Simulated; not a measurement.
System: 1-ethenyl-1,3,2,4-diazadisiletidine, C₂H₈N₂Si₂, charge 0, multiplicity 1. SMILES: C=CN1[SiH2]N[SiH2]1
Structure (B3LYP-D3(BJ)/def2-TZVP minimum search):
```xyz
14

C      2.5368     0.9301     0.7979
C      1.6271    -0.0363     0.9364
N      0.4032    -0.1028     0.2950
Si    -0.9187    -1.2452     0.3204
N     -1.6988    -0.2005    -0.8177
Si    -0.3985     0.9455    -0.8577
H      2.3808     1.7783     0.1415
H      3.4660     0.8898     1.3458
H      1.8343    -0.8648     1.6083
H     -0.5766    -2.6045    -0.1651
H     -1.5864    -1.3960     1.6364
H     -2.5835    -0.2424    -1.2855
H      0.3017     1.0927    -2.1555
H     -0.7097     2.3031    -0.3512
```


Quantity: enthalpy of formation at 298 K (from the atomisation energy, B3LYP-D3(BJ)/def2-TZVP harmonic zero-point and thermal terms from the program, and the atoms' enthalpies of formation in the G2/97 table, which holds older values for B and Si; no spin-orbit terms, and no core term in the frozen-core levels), in kcal/mol. Valence correlation only, unless marked. UHF or UKS for open shells. No spin-orbit coupling. Non-relativistic. The coupled-cluster limit lacks core correlation, which all-electron functionals hold. Basis-set limits of correlation are two-point, X^-3; Hartree-Fock from the larger set. [CCSD(T)-MP2]/basis is that difference in the basis named.

```
level                                                                 program  enthalpy of formation at 298 K (kcal/mol)
-------------------------------------------------------------  --------------  -----------------------------------------
B97M-V/def2-TZVPD                                                     unnamed                                      -13.5
LC-wPBE-D3(BJ)/def2-TZVPD                                     unnamed + dftd3                                      -14.5
PBE-QIDH/def2-TZVPD                                                   unnamed                                        2.8
MP2/aug-cc-pV(T+d)Z                                                   unnamed                                        1.6
CCSD/6-31G                                                            unnamed                                      262.5
RI-MP2/CBS(cc-pV(T+d)Z,cc-pV(Q+d)Z)+[CCSD(T)-MP2]/cc-pV(D+d)Z         unnamed                                      -12.3
CCSD(T)/CBS(cc-pV(T+d)Z,cc-pV(Q+d)Z)                                  unnamed                                      -12.7
```
